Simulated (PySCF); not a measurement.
Problem. Write Cartesian coordinates for oxalyl fluoride, `O=C(F)C(=O)F` as optimised with PBE0-D3(BJ)/def2-SVP.

Solution. 
```
atom  x, y, z in Å
O1     0.753    1.288    0.894
C2     0.655    0.307    0.249
F3     1.677   -0.425   -0.143
C4    -0.654   -0.306   -0.256
O5    -0.751   -1.287   -0.900
F6    -1.677    0.425    0.135
```

Orientation and origin are arbitrary. Atoms count from 1 in this order. The 6 heavy atoms lie in one plane (0.000 Å rms).

Bonds between heavy atoms (Å): O1=C2 1.178, C2–F3 1.317, C2–C4 1.530, C4=O5 1.178, C4–F6 1.317.

Level of theory: PBE0-D3(BJ)/def2-SVP geometry optimisation, gas phase (PySCF 2.14.0).

Point group: C2h (tolerance 0.08 Å). Stationary, but not proved a minimum. One conformer, not necessarily the lowest (O1–C2–C4–O5 180°).

Hardware: one thread of an Arm Neoverse V2, shared host. Cost: 17 s, 0.35 GiB resident at most. That covers the optimisation of the geometry.
